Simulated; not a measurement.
The first iterations of a band of CH4OS2 (8 atoms, charge 0, multiplicity 1).

These are results of RKS B3LYP-D4/6-31G*, not measurements.

* movable images: 5
* climbing image: yes
* spring: 5.0 eV/Å²
* optimiser: quadratic models (default)
* start path: through a guess of the saddle point
* force threshold: 0.05 eV/Å
* iteration limit: 60
* end points: relaxed

Image 0:

```xyz
8
Properties=species:S:1:pos:R:3
C -0.418 1.143 -0.521
S 0.306 0.761 1.125
S 1.430 -0.926 0.799
O 0.386 -2.251 0.990
H 0.366 1.255 -1.272
H -0.953 2.091 -0.410
H -1.127 0.370 -0.823
H 0.010 -2.443 0.112
```

Image 6:

```xyz
8
Properties=species:S:1:pos:R:3
C -0.408 1.233 -0.550
S 0.194 0.619 1.075
S 1.373 -0.983 0.564
O 0.311 -2.281 0.303
H 0.431 1.521 -1.185
H -1.031 2.109 -0.342
H -1.010 0.465 -1.039
H 0.139 -2.682 1.174
```

| iteration | highest image above the first end (eV) | largest band force component (eV/Å) |
| --- | --- | --- |
| 1 | 2.368 | 19.516 |
| 2 | 0.298 | 1.310 |

Does the band converge within its limit, and where does its top end?

It converged. It ended after 7 iterations with the highest image 0.253 eV above the first end. A vibrational analysis at the climbing image gives one clearly imaginary mode, 393i cm⁻¹: a first-order saddle point.

The run took 73 s on 1 thread of Intel(R) Xeon(R) 6975P-C (Granite Rapids), on a shared host, peak memory 0.16 GiB.
